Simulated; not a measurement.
Species: difluoroborane, sum formula BHF2 (charge 0, singlet). SMILES: FBF
Coordinates optimised at B3LYP-D3(BJ)/def2-TZVP:
```
B
F 1 1.3177
F 1 1.3177 2 118.08
H 1 1.1868 2 120.96 3 -180.00
```

Atomisation energy built up term by term with the program (kcal/mol; UHF references for open shells; valence terms freeze the core; atomic spin-orbit terms are left out). Basis-set limits of correlation are two-point, X^-3; Hartree-Fock from the larger set.

```tsv
term	basis	kcal/mol
Hartree-Fock	aug-cc-pVQZ	(withheld)
CCSD correlation	CBS(aug-cc-pVTZ,aug-cc-pVQZ)	83.03
(T)	CBS(aug-cc-pVTZ,aug-cc-pVQZ)	(withheld)
CCSDT - CCSD(T)	cc-pVDZ	-0.05
core correlation	cc-pwCVTZ	1.46
scalar relativity (X2C)	cc-pVTZ-DK against cc-pVTZ	-0.47
sum: De		(withheld)
```

Task: Complete the blanks.

Result: 
- Hartree-Fock, kcal/mol: 321.00
- (T), kcal/mol: 6.33
- sum: De, kcal/mol: 411.3
